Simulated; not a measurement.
System: diamond-structure Ge. Method: PBEsol (PAW).

A relaxed, unreconstructed slab of the (111) face has 12 atoms, two equal faces of 13.950 Å² each and an energy of -51038.3546 eV. A bulk cell of 6 atoms with the same orientation and in-plane k mesh has -25520.9886 eV. Energies are extrapolated to zero smearing. The slab is cut between the closely spaced layers of a bilayer, so each outermost atom keeps one bond and has three broken ones. This isn't the usual (111) termination, which breaks one bond per surface atom and costs less energy.

Numerical settings: plane-wave cutoff 500 eV, 18×18×1 k mesh (along the axes of the cell as run), Fermi–Dirac smearing 0.05 eV, scalar-relativistic PAW data made under PBE.

Worked out for this three-broken-bond termination: γ = (E_slab − N E_bulk per atom)/2A = [-51038.3546 − 12 × (-25520.9886/6)]/(2 × 13.950) = 0.1298 eV/Å². With 16.022 J/m² per eV/Å² this is 2.08 J/m², or 1.81 eV per surface cell and face.
